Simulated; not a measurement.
One change: `CC(C)(C)C` becomes `CC(C)(C)N`.

PBE0-D4/def2-TZVP geometries, multiplicity 1. Each molecule was computed in one conformer, which needn't be the lowest.

```
                                          property  `CC(C)(C)C`
                 HOMO energy (PBE/def2-TZVPP) / eV        -7.64
                HOMO energy (PBE0/def2-TZVPP) / eV        -8.99
               HOMO energy (B3LYP/def2-TZVPP) / eV        -8.80
             LUMO energy (ωB97M-V/def2-TZVPP) / eV         2.40
size of the dipole moment (ωB97M-V/def2-TZVPP) / D         0.00
    size of the dipole moment (PBE/def2-TZVPP) / D         0.00
```

**Question.** Give the same properties after the change, and the shifts. (Best estimate.)

**Answer.** The calculation gave: 
```json
{"property": "HOMO energy (PBE/def2-TZVPP) / eV", "`CC(C)(C)N`": "-5.36", "shift": "2.28"}
{"property": "HOMO energy (PBE0/def2-TZVPP) / eV", "`CC(C)(C)N`": "-6.84", "shift": "2.15"}
{"property": "HOMO energy (B3LYP/def2-TZVPP) / eV", "`CC(C)(C)N`": "-6.61", "shift": "2.19"}
{"property": "LUMO energy (ωB97M-V/def2-TZVPP) / eV", "`CC(C)(C)N`": "2.26", "shift": "-0.14"}
{"property": "size of the dipole moment (ωB97M-V/def2-TZVPP) / D", "`CC(C)(C)N`": "1.19", "shift": "1.19"}
{"property": "size of the dipole moment (PBE/def2-TZVPP) / D", "`CC(C)(C)N`": "1.11", "shift": "1.11"}
```

With PBE0 the HOMO rises by 2.15 eV and the LUMO falls by 0.14 eV, so the gap narrows by about 2.29 eV. PBE moves the HOMO by 2.28 eV and ωB97M-V by 2.04 eV.

B3LYP here is the variant with VWN-RPA as its local correlation; programs differ in this.

Positive LUMOs are unbound, so they and the gaps depend on the basis.

Wall times of runs on species here (16 to 17 atoms): PBE0-D4/def2-TZVPP single point (2 runs), 6.5 to 15 s each on 2 to 4 threads, plus one NVIDIA H100 GPU for one of the runs; PBE0-D4/def2-TZVP vibrational analysis, 5.1 min on 4 threads. The processor was AMD EPYC 7R13 (where recorded). Some hosts and some GPUs were shared, so the times are rough. The program was a development build.
